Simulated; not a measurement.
System: tetradymite Bi2Te3. Method: PBE-D4 (PAW).

Settings: plane-wave cutoff 520 eV, 10×10×10 k mesh, Fermi–Dirac smearing 0.01 eV, scalar-relativistic PAW data made under PBE.

Properties against volume:

Shape and atoms are relaxed at each volume.

```json
[
 {"V (Å³/atom)": "32.295", "P (GPa)": "1.80", "direct gap at Γ (eV)": "0.239", "c (Å)": "29.819", "a (Å)": "4.331"},
 {"V (Å³/atom)": "32.968", "P (GPa)": "0.83", "direct gap at Γ (eV)": "0.248", "c (Å)": "30.048", "a (Å)": "4.359"},
 {"V (Å³/atom)": "33.641", "P (GPa)": "0.00", "direct gap at Γ (eV)": "0.264", "c (Å)": "30.301", "a (Å)": "4.385"},
 {"V (Å³/atom)": "34.314", "P (GPa)": "-0.68", "direct gap at Γ (eV)": "0.294", "c (Å)": "30.610", "a (Å)": "4.406"},
 {"V (Å³/atom)": "34.987", "P (GPa)": "-1.22", "direct gap at Γ (eV)": "0.341", "c (Å)": "30.970", "a (Å)": "4.423"}
]
```

The gap at Γ does not follow one straight line over these volumes.

Spin–orbit coupling is not included; in Bi2Te3 it is strong and inverts the bands at Γ, so these gaps and their trend with volume are not those of the real material.

The program is a code for electronic structure.
